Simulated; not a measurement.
# Nudged elastic band run: FH5Si2

Input file:

```yaml
crystal:
  periodic: [false, false, false]
  atoms:
    - { symbol: Si, position_ang: [0.375145, 0.001453, -0.037288] }
    - { symbol: Si, position_ang: [1.017298, -0.007317, 2.217526] }
    - { symbol: H, position_ang: [-0.163597, -0.247191, 3.100801] }
    - { symbol: H, position_ang: [2.012041, -1.105669, 2.425305] }
    - { symbol: H, position_ang: [1.649689, 1.296285, 2.582402] }
    - { symbol: H, position_ang: [1.551115, 0.215141, -0.931497] }
    - { symbol: F, position_ang: [-0.67562, 1.225031, -0.289373] }
    - { symbol: H, position_ang: [-0.305071, -1.271733, -0.417277] }
basis:
  gaussian: { orbitals: def2-SVP }
hamiltonian:
  xc: pbe0
neb:
  order_check: false
  images: 5
  f_tol: 0.03
  max_iterations: 60
  optimiser: lbfgs
  climbing: immediate
  final_atoms:
    - { symbol: Si, position_ang: [-0.65600415, 0.41399125, 0.0163057] }
    - { symbol: Si, position_ang: [1.30012026, -0.09131295, 2.12081792] }
    - { symbol: H, position_ang: [0.18754248, -0.79254729, 2.81648219] }
    - { symbol: H, position_ang: [2.60653917, -0.76388576, 2.40053297] }
    - { symbol: H, position_ang: [1.37427916, 1.35337268, 2.45929667] }
    - { symbol: H, position_ang: [1.10863109, -0.29505416, 0.61920003] }
    - { symbol: F, position_ang: [0.08275606, 1.27188142, -1.17536856] }
    - { symbol: H, position_ang: [-0.54286407, -0.9904452, -0.60666793] }
  initial_path:
    images:
      - { positions_ang: [[0.375145, 0.001453, -0.037288], [1.017298, -0.007317, 2.217526], [-0.163597, -0.247191, 3.100801], [2.012041, -1.105669, 2.425305], [1.649689, 1.296285, 2.582402], [1.551115, 0.215141, -0.931497], [-0.67562, 1.225031, -0.289373], [-0.305071, -1.271733, -0.417277]] }
      - { positions_ang: [[0.25227028, 0.00470417, -0.02624807], [1.11285555, -0.008165, 2.15783589], [-0.113525, -0.30575555, 2.90499689], [2.11183853, -1.05364392, 2.45741432], [1.63481799, 1.30652584, 2.56897889], [1.58904365, 0.14737043, -0.59746193], [-0.69718223, 1.25458232, -0.36759535], [-0.42911879, -1.23961829, -0.44732164]] }
      - { positions_ang: [[0.12939556, 0.00795534, -0.01520813], [1.2084131, -0.009013, 2.09814578], [-0.06345299, -0.36432009, 2.70919277], [2.21163607, -1.00161884, 2.48952364], [1.61994699, 1.31676667, 2.55555578], [1.6269723, 0.07959986, -0.26342687], [-0.71874446, 1.28413364, -0.4458177], [-0.55316657, -1.20750359, -0.47736627]] }
      - { positions_ang: [[0.00652085, 0.01120652, -0.0041682], [1.30397065, -0.009861, 2.03845567], [-0.01338099, -0.42288464, 2.51338866], [2.3114336, -0.94959376, 2.52163296], [1.60507598, 1.32700751, 2.54213267], [1.66490095, 0.01182929, 0.0706082], [-0.74030669, 1.31368496, -0.52404005], [-0.67721436, -1.17538888, -0.50741091]] }
      - { positions_ang: [[-0.21432082, 0.14546809, 0.00265644], [1.30268719, -0.03701165, 2.06590975], [0.0535935, -0.54610552, 2.61441984], [2.40980212, -0.88769109, 2.48126629], [1.5281437, 1.3357959, 2.51452067], [1.47947767, -0.09046519, 0.25347214], [-0.46595244, 1.29975045, -0.74114955], [-0.63243093, -1.11374098, -0.54049658]] }
      - { positions_ang: [[-0.43516249, 0.27972967, 0.00948107], [1.30140372, -0.0641623, 2.09336384], [0.12056799, -0.6693264, 2.71545101], [2.50817065, -0.82578843, 2.44089963], [1.45121143, 1.34458429, 2.48690867], [1.29405438, -0.19275968, 0.43633609], [-0.19159819, 1.28581594, -0.95825906], [-0.5876475, -1.05209309, -0.57358226]] }
      - { positions_ang: [[-0.65600415, 0.41399125, 0.0163057], [1.30012026, -0.09131295, 2.12081792], [0.18754248, -0.79254729, 2.81648219], [2.60653917, -0.76388576, 2.40053297], [1.37427916, 1.35337268, 2.45929667], [1.10863109, -0.29505416, 0.61920003], [0.08275606, 1.27188142, -1.17536856], [-0.54286407, -0.9904452, -0.60666793]] }
```

Launched with:

```bash
$ dft run input.yaml --threads 1 --pin off --max-ram 2048MiB --backend cpu --events-out ev --progress --plain --runs-dir out
```

Output, in part (warnings, iteration lines):

```
NEB end point (image 0): max|allowed force component| = 2.457e-2 eV/Å (the criterion of neb.relax_end_points is 1.000e-2)
NEB end point (image 6): max|allowed force component| = 1.926e-2 eV/Å (the criterion of neb.relax_end_points is 1.000e-2)
NEB iter   1: max|band force component| = 1.189e1 eV/Å  barrier→ = 4.9212 eV  barrier← = 2.9925 eV  CI = image 4  Δτ_max = 0.2000 Å  (156 SCF iters)
NEB iter   2: max|band force component| = 4.943e0 eV/Å  barrier→ = 3.4378 eV  barrier← = 1.5092 eV  CI = image 4  Δτ_max = 0.0421 Å  (135 SCF iters)
NEB iter   3: max|band force component| = 3.095e0 eV/Å  barrier→ = 3.1164 eV  barrier← = 1.1877 eV  CI = image 4  Δτ_max = 0.2000 Å  (118 SCF iters)
NEB iter   4: max|band force component| = 4.585e0 eV/Å  barrier→ = 2.9253 eV  barrier← = 0.9966 eV  CI = image 4  Δτ_max = 0.0794 Å  (126 SCF iters)
NEB iter   5: max|band force component| = 1.600e0 eV/Å  barrier→ = 2.5856 eV  barrier← = 0.6569 eV  CI = image 4  Δτ_max = 0.0325 Å  (121 SCF iters)
NEB iter   6: max|band force component| = 1.433e0 eV/Å  barrier→ = 2.5301 eV  barrier← = 0.6014 eV  CI = image 4  Δτ_max = 0.2000 Å  (115 SCF iters)
NEB iter   7: max|band force component| = 2.697e0 eV/Å  barrier→ = 2.3397 eV  barrier← = 0.4110 eV  CI = image 4  Δτ_max = 0.0401 Å  (122 SCF iters)
NEB iter   8: max|band force component| = 7.644e-1 eV/Å  barrier→ = 2.2448 eV  barrier← = 0.3161 eV  CI = image 4  Δτ_max = 0.0472 Å  (111 SCF iters)
NEB iter   9: max|band force component| = 1.178e0 eV/Å  barrier→ = 2.2992 eV  barrier← = 0.3705 eV  CI = image 4  Δτ_max = 0.0238 Å  (116 SCF iters)
NEB iter  10: max|band force component| = 6.710e-1 eV/Å  barrier→ = 2.2713 eV  barrier← = 0.3427 eV  CI = image 4  Δτ_max = 0.0306 Å  (112 SCF iters)
NEB iter  11: max|band force component| = 1.049e0 eV/Å  barrier→ = 2.2920 eV  barrier← = 0.3633 eV  CI = image 4  Δτ_max = 0.0175 Å  (115 SCF iters)
NEB iter  12: max|band force component| = 5.399e-1 eV/Å  barrier→ = 2.2727 eV  barrier← = 0.3441 eV  CI = image 4  Δτ_max = 0.0446 Å  (113 SCF iters)
NEB iter  13: max|band force component| = 1.320e0 eV/Å  barrier→ = 2.2983 eV  barrier← = 0.3696 eV  CI = image 4  Δτ_max = 0.0252 Å  (114 SCF iters)
NEB iter  14: max|band force component| = 3.877e-1 eV/Å  barrier→ = 2.2577 eV  barrier← = 0.3290 eV  CI = image 4  Δτ_max = 0.0126 Å  (112 SCF iters)
NEB iter  15: max|band force component| = 5.271e-1 eV/Å  barrier→ = 2.2570 eV  barrier← = 0.3284 eV  CI = image 4  Δτ_max = 0.0095 Å  (113 SCF iters)
NEB iter  16: max|band force component| = 3.364e-1 eV/Å  barrier→ = 2.2484 eV  barrier← = 0.3198 eV  CI = image 4  Δτ_max = 0.0490 Å  (108 SCF iters)
NEB iter  17: max|band force component| = 1.223e0 eV/Å  barrier→ = 2.2584 eV  barrier← = 0.3297 eV  CI = image 4  Δτ_max = 0.0239 Å  (110 SCF iters)
NEB iter  18: max|band force component| = 2.663e-1 eV/Å  barrier→ = 2.2224 eV  barrier← = 0.2937 eV  CI = image 4  Δτ_max = 0.0069 Å  (106 SCF iters)
NEB iter  19: max|band force component| = 2.879e-1 eV/Å  barrier→ = 2.2205 eV  barrier← = 0.2918 eV  CI = image 4  Δτ_max = 0.0055 Å  (110 SCF iters)
NEB iter  20: max|band force component| = 2.490e-1 eV/Å  barrier→ = 2.2160 eV  barrier← = 0.2873 eV  CI = image 4  Δτ_max = 0.0465 Å  (105 SCF iters)
NEB iter  21: max|band force component| = 1.060e0 eV/Å  barrier→ = 2.2175 eV  barrier← = 0.2889 eV  CI = image 4  Δτ_max = 0.0206 Å  (111 SCF iters)
NEB iter  22: max|band force component| = 1.824e-1 eV/Å  barrier→ = 2.1909 eV  barrier← = 0.2622 eV  CI = image 4  Δτ_max = 0.0042 Å  (104 SCF iters)
NEB iter  23: max|band force component| = 2.162e-1 eV/Å  barrier→ = 2.1894 eV  barrier← = 0.2607 eV  CI = image 4  Δτ_max = 0.0041 Å  (102 SCF iters)
NEB iter  24: max|band force component| = 1.755e-1 eV/Å  barrier→ = 2.1871 eV  barrier← = 0.2584 eV  CI = image 4  Δτ_max = 0.0386 Å  (93 SCF iters)
NEB iter  25: max|band force component| = 8.733e-1 eV/Å  barrier→ = 2.1852 eV  barrier← = 0.2565 eV  CI = image 4  Δτ_max = 0.0166 Å  (113 SCF iters)
NEB iter  26: max|band force component| = 1.426e-1 eV/Å  barrier→ = 2.1678 eV  barrier← = 0.2391 eV  CI = image 4  Δτ_max = 0.0033 Å  (104 SCF iters)
NEB iter  27: max|band force component| = 1.751e-1 eV/Å  barrier→ = 2.1669 eV  barrier← = 0.2382 eV  CI = image 4  Δτ_max = 0.0031 Å  (97 SCF iters)
NEB iter  28: max|band force component| = 1.282e-1 eV/Å  barrier→ = 2.1656 eV  barrier← = 0.2369 eV  CI = image 4  Δτ_max = 0.0366 Å  (91 SCF iters)
NEB iter  29: max|band force component| = 7.278e-1 eV/Å  barrier→ = 2.1641 eV  barrier← = 0.2354 eV  CI = image 4  Δτ_max = 0.0136 Å  (112 SCF iters)
NEB iter  30: max|band force component| = 1.209e-1 eV/Å  barrier→ = 2.1523 eV  barrier← = 0.2236 eV  CI = image 4  Δτ_max = 0.0026 Å  (100 SCF iters)
NEB iter  31: max|band force component| = 1.425e-1 eV/Å  barrier→ = 2.1518 eV  barrier← = 0.2231 eV  CI = image 4  Δτ_max = 0.0024 Å  (92 SCF iters)
NEB iter  32: max|band force component| = 1.082e-1 eV/Å  barrier→ = 2.1511 eV  barrier← = 0.2224 eV  CI = image 4  Δτ_max = 0.0342 Å  (92 SCF iters)
NEB iter  33: max|band force component| = 6.302e-1 eV/Å  barrier→ = 2.1508 eV  barrier← = 0.2221 eV  CI = image 4  Δτ_max = 0.0116 Å  (112 SCF iters)
NEB iter  34: max|band force component| = 9.447e-2 eV/Å  barrier→ = 2.1421 eV  barrier← = 0.2134 eV  CI = image 4  Δτ_max = 0.0021 Å  (100 SCF iters)
NEB iter  35: max|band force component| = 1.139e-1 eV/Å  barrier→ = 2.1418 eV  barrier← = 0.2131 eV  CI = image 4  Δτ_max = 0.0019 Å  (91 SCF iters)
NEB iter  36: max|band force component| = 8.398e-2 eV/Å  barrier→ = 2.1413 eV  barrier← = 0.2126 eV  CI = image 4  Δτ_max = 0.0302 Å  (91 SCF iters)
NEB iter  37: max|band force component| = 5.478e-1 eV/Å  barrier→ = 2.1415 eV  barrier← = 0.2128 eV  CI = image 4  Δτ_max = 0.0100 Å  (111 SCF iters)
NEB iter  38: max|band force component| = 7.146e-2 eV/Å  barrier→ = 2.1350 eV  barrier← = 0.2063 eV  CI = image 4  Δτ_max = 0.0017 Å  (97 SCF iters)
NEB iter  39: max|band force component| = 9.050e-2 eV/Å  barrier→ = 2.1347 eV  barrier← = 0.2061 eV  CI = image 4  Δτ_max = 0.0015 Å  (91 SCF iters)
NEB iter  40: max|band force component| = 7.099e-2 eV/Å  barrier→ = 2.1344 eV  barrier← = 0.2058 eV  CI = image 4  Δτ_max = 0.0274 Å  (90 SCF iters)
NEB iter  41: max|band force component| = 4.767e-1 eV/Å  barrier→ = 2.1347 eV  barrier← = 0.2060 eV  CI = image 4  Δτ_max = 0.0086 Å  (112 SCF iters)
NEB iter  42: max|band force component| = 6.389e-2 eV/Å  barrier→ = 2.1298 eV  barrier← = 0.2011 eV  CI = image 4  Δτ_max = 0.0015 Å  (94 SCF iters)
NEB iter  43: max|band force component| = 7.270e-2 eV/Å  barrier→ = 2.1297 eV  barrier← = 0.2010 eV  CI = image 4  Δτ_max = 0.0012 Å  (90 SCF iters)
NEB iter  44: max|band force component| = 6.314e-2 eV/Å  barrier→ = 2.1295 eV  barrier← = 0.2008 eV  CI = image 4  Δτ_max = 0.0252 Å  (87 SCF iters)
NEB iter  45: max|band force component| = 4.122e-1 eV/Å  barrier→ = 2.1298 eV  barrier← = 0.2011 eV  CI = image 4  Δτ_max = 0.0074 Å  (112 SCF iters)
NEB iter  46: max|band force component| = 5.463e-2 eV/Å  barrier→ = 2.1261 eV  barrier← = 0.1975 eV  CI = image 4  Δτ_max = 0.0013 Å  (97 SCF iters)
NEB iter  47: max|band force component| = 5.851e-2 eV/Å  barrier→ = 2.1260 eV  barrier← = 0.1973 eV  CI = image 4  Δτ_max = 0.0010 Å  (85 SCF iters)
NEB iter  48: max|band force component| = 5.461e-2 eV/Å  barrier→ = 2.1259 eV  barrier← = 0.1972 eV  CI = image 4  Δτ_max = 0.0224 Å  (85 SCF iters)
NEB iter  49: max|band force component| = 3.509e-1 eV/Å  barrier→ = 2.1262 eV  barrier← = 0.1976 eV  CI = image 4  Δτ_max = 0.0063 Å  (112 SCF iters)
NEB iter  50: max|band force component| = 5.042e-2 eV/Å  barrier→ = 2.1236 eV  barrier← = 0.1949 eV  CI = image 4  Δτ_max = 0.0012 Å  (95 SCF iters)
NEB iter  51: max|band force component| = 4.958e-2 eV/Å  barrier→ = 2.1235 eV  barrier← = 0.1948 eV  CI = image 4  Δτ_max = 0.0112 Å  (86 SCF iters)
NEB iter  52: max|band force component| = 2.333e-1 eV/Å  barrier→ = 2.1240 eV  barrier← = 0.1953 eV  CI = image 4  Δτ_max = 0.0043 Å  (109 SCF iters)
NEB iter  53: max|band force component| = 4.459e-2 eV/Å  barrier→ = 2.1226 eV  barrier← = 0.1939 eV  CI = image 4  Δτ_max = 0.0014 Å  (95 SCF iters)
NEB iter  54: max|band force component| = 4.502e-2 eV/Å  barrier→ = 2.1225 eV  barrier← = 0.1938 eV  CI = image 4  Δτ_max = 0.0008 Å  (86 SCF iters)
NEB iter  55: max|band force component| = 4.490e-2 eV/Å  barrier→ = 2.1224 eV  barrier← = 0.1937 eV  CI = image 4  Δτ_max = 0.0098 Å  (85 SCF iters)
NEB iter  56: max|band force component| = 1.887e-1 eV/Å  barrier→ = 2.1226 eV  barrier← = 0.1940 eV  CI = image 4  Δτ_max = 0.0035 Å  (107 SCF iters)
NEB iter  57: max|band force component| = 4.494e-2 eV/Å  barrier→ = 2.1217 eV  barrier← = 0.1930 eV  CI = image 4  Δτ_max = 0.0014 Å  (95 SCF iters)
NEB iter  58: max|band force component| = 4.663e-2 eV/Å  barrier→ = 2.1217 eV  barrier← = 0.1930 eV  CI = image 4  Δτ_max = 0.0008 Å  (86 SCF iters)
NEB iter  59: max|band force component| = 4.347e-2 eV/Å  barrier→ = 2.1216 eV  barrier← = 0.1929 eV  CI = image 4  Δτ_max = 0.0078 Å  (87 SCF iters)
NEB iter  60: max|band force component| = 1.612e-1 eV/Å  barrier→ = 2.1218 eV  barrier← = 0.1931 eV  CI = image 4  Δτ_max = 0.0029 Å  (103 SCF iters)
Error: NEB band did not converge after 60 iterations: max|band force component| = 1.61e-1 eV/Å (threshold 3.0e-2); raise `neb.max_iterations` in a new run, which can start from the last band evaluated (`neb.initial_path`, with `crystal.atoms` and `neb.final_atoms` set to its first and last images), …
```

It did not converge within its limit. The band didn't meet its force threshold, so its energies are provisional: the largest band force was still 0.16 eV/Å, and over the last iterations the top stayed at 2.12 eV. The orbitals stay closed-shell, which can raise the energy where a bond breaks towards radicals; this wasn't checked here.

Final band (atoms are numbered from 1 in the order of the input):

```tsv
image	path coordinate (Å)	energy (eV)	Si1–Si2 (Å)	Si1–H6 (Å)	Si2–H6 (Å)
0	0.00	0.00	2.34	1.49	3.20
1	0.70	0.02	2.35	1.49	3.14
2	1.39	0.17	2.34	1.48	2.89
3	2.08	1.13	2.31	1.48	2.33
4	2.77	2.12	2.37	1.68	1.79
5	3.24	1.95	2.66	1.87	1.57
6	3.70	1.93	2.92	2.00	1.53
```

Run time: 9.5 min on 1 thread of Arm Neoverse V2, on a shared host, peak memory 0.14 GiB.
